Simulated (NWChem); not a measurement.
**Correlation energy of trifluoromethane (CHF$_{3}$)**

SMILES: FC(F)F
```xyz
5

F      0.0778    -0.6307     1.0784
C     -0.3318     0.0262     0.0000
F      0.0778    -0.6307    -1.0784
F      0.2246     1.2314     0.0000
H     -1.4316     0.1128     0.0000
```
Charge 0, spin multiplicity 1.

All runs are NWChem calculations. All single points use one geometry, from PBE0/def2-SVP, a minimum by its harmonic frequencies.

Basis set: 6-31G*. Each correlation energy counts from its own Hartree-Fock reference.

| method | correlation energy (mHa) | difference from CCSD(T) |
|---|---|---|
| MP2 | -630.3 | +24.0 |
| SCS-MP2 | -604.2 | +50.2 |
| CR-CCSD[T] | -653.0 | +1.3 |
| CR-CCSD(T) | -651.5 | +2.9 |
| CCSD | -640.9 | +13.4 |
| CCSD+T(CCSD) | -656.4 | -2.0 |
| CCSD(T) | -654.3 | 0.0 |

The values span 52.2 mHa, from CCSD+T(CCSD) (lowest) to SCS-MP2 (highest). 

The correlated methods keep 4 core orbitals frozen. The Pople sets run with spherical d functions. Coupled-cluster values serve here as a point of comparison, not as the truth.
